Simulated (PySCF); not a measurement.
Isomers of C5H7Cl. Method: PBE0-D3(BJ)/def2-SVP geometry optimisation, gas phase (PySCF 2.14.0). Energies are electronic, without zero-point or thermal terms, for one conformer each. No frequencies were run at this level. Point groups hold within 0.08 Å.

Question: Order them by energy at this level, lowest first, and give relative energies in kcal/mol.
A. `Cl[C@@H]1CC12CC2`
B. `ClC=C1CCC1`
C. `[CH2:1]=[C:2]([CH3:3])/[CH:4]=[CH:5]/[Cl:6]` with C1–C2–C4–C5 180°
D. `[CH2:1]=[CH:2][C:3](=[CH2:4])[CH2:5][Cl:6]` with C1–C2–C3–C4 -179°, C2–C3–C5–Cl6 -71°
E. `C[C@H]1CC=C1Cl`
F. `C[C@]1(Cl)C=CC1`
G. `[Cl:1][C:2]1=[CH:3][CH2:4][CH2:5][CH2:6]1` with C2–C3–C4–C5 -13°, C3–C4–C5–C6 21°, C4–C5–C6–C2 -21°, Cl1–C2–C6–C5 -169°
H. `[C@@H]1(Cl)[C@@]2(C[C@H]12)C`

Answer: G (0.0), C (18.0), E (21.3), D (21.9), B (21.9), F (23.3), H (32.0), A (32.7).

As drawn, the lowest has a C=C bond outside aromatic rings, which the highest lacks; the highest has a three-membered ring and a quaternary carbon, which the lowest lacks. Neighbours under 2.5 kcal/mol apart (C[C@H]1CC=C1Cl and C=CC(=C)CCl; C=CC(=C)CCl and ClC=C1CCC1; ClC=C1CCC1 and C[C@]1(Cl)C=CC1; C[C@@]12C[C@@H]1[C@@H]2Cl and Cl[C@@H]1CC12CC2) can change places with a better method, another conformer or zero-point energy.

| SMILES | E (Eh) | E rel (kcal/mol) | dipole (D) | point group | A, B, C (MHz) |
| --- | --- | --- | --- | --- | --- |
| ClC1=CCCC1 | -654.27036 | 0.0 | 1.66 | C1 | 7214, 1896, 1553 |
| C=C(C)/C=C/Cl | -654.24175 | 18.0 | 1.53 | Cs | 8240, 1226, 1074 |
| C[C@H]1CC=C1Cl | -654.23642 | 21.3 | 1.48 | C1 | 4738, 2241, 1630 |
| C=CC(=C)CCl | -654.23544 | 21.9 | 1.78 | C1 | 3707, 2270, 1548 |
| ClC=C1CCC1 | -654.23539 | 21.9 | 1.85 | Cs | 8674, 1520, 1326 |
| C[C@]1(Cl)C=CC1 | -654.23326 | 23.3 | 2.07 | – | 4485, 2472, 2107 |
| C[C@@]12C[C@@H]1[C@@H]2Cl | -654.21932 | 32.0 | 2.95 | C1 | 5740, 1977, 1759 |
| Cl[C@@H]1CC12CC2 | -654.21830 | 32.7 | 1.82 | C1 | 5887, 1961, 1706 |

Run times: 8 timed runs behind this (PBE0-D3(BJ)/def2-SVP geometry optimisation; inputs of 13 atoms) took 19 to 51 s of wall time each (median 26 s), on one thread of Arm Neoverse V1 (where recorded). Some hosts were shared, so the times are rough.
